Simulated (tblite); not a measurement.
Species: C₃H₃O₂ (doublet state).
SMILES: `O=C1[CH]CO1`

Computed values, GFN2-xTB/tblite, gas phase, harmonic and unscaled. The method is semi-empirical: single wavenumbers can be off by several per cent or more. Open shells enter through the occupations alone, without spin polarisation, and single modes of such species can be off by tens of per cent.

Harmonic wavenumbers (cm⁻¹): 226.3, 302.6, 495.8, 621.0, 749.5, 891.2, 919.7, 976.5, 1036.7, 1050.6, 1105.7, 1198.9, 1230.6, 1406.8, 1779.7, 2904.0, 2932.4, 3167.1.

A = 14263, B = 5397, C = 4016 MHz; mass 71.013 u (most abundant isotopes); point group Cs, symmetry number 1; spin multiplicity 2.

Zero-point energy?

½Σν̃ = 11498 cm⁻¹ = 32.87 kcal/mol.

Give the ideal-gas entropy at 298.15 K and 1 bar in the rigid-rotor, harmonic-oscillator model (classical rotation).

Translation 38.72, rotation 24.46, vibration 5.34, spin (R ln 2) 1.38: S = 69.9 cal/(mol K).

And Cp and H(298.15 K) − H(0)?

Cp = 17.25 cal/(mol K), of which vibrations give 9.31 (their classical limit is 18 R = 35.8); H(298.15 K) − H(0) = 3.42 kcal/mol without the zero-point energy, 1.05 from vibrations.

Which modes carry the vibrational entropy at 298.15 K?

226.3 cm⁻¹: 1.91; 302.6 cm⁻¹: 1.40; 495.8 cm⁻¹: 0.67; 621.0 cm⁻¹: 0.41; 749.5 cm⁻¹: 0.25; 891.2 cm⁻¹: 0.14 cal/(mol K); the other 12 give 0.55 together.

How do the functions run with temperature in this model?

```
T (K)  S (cal/(mol K))  Cp (cal/(mol K))  H − H(0) (kcal/mol)  G − H(0) (kcal/mol)  ln q(vib)
  100             56.4               9.4                 0.83                -4.80       0.05
  200             63.9              13.0                 1.95               -10.84       0.39
  300             70.0              17.3                 3.46               -17.54       0.92
  500             80.8              25.1                 7.75               -32.65       2.31
  800             94.3              32.0                16.43               -58.99       4.67
 1000            101.7              34.8                23.13               -78.61       6.23
```

q(vib) and H(0) count from the zero-point level.

What must be added to the electronic energy to get the Gibbs energy at 298.15 K and 1 bar?

ZPE + [H(298.15 K) − H(0)] − T·S = 32.87 + 3.42 − 20.84 = 15.45 kcal/mol.

Hindered rotation and anharmonicity are outside this model.

Time and hardware: the GFN2-xTB harmonic vibrations run behind this (8 atoms in its input) took 0.1 s (wall time) on one thread of Arm Neoverse V1. The host was shared with other jobs.
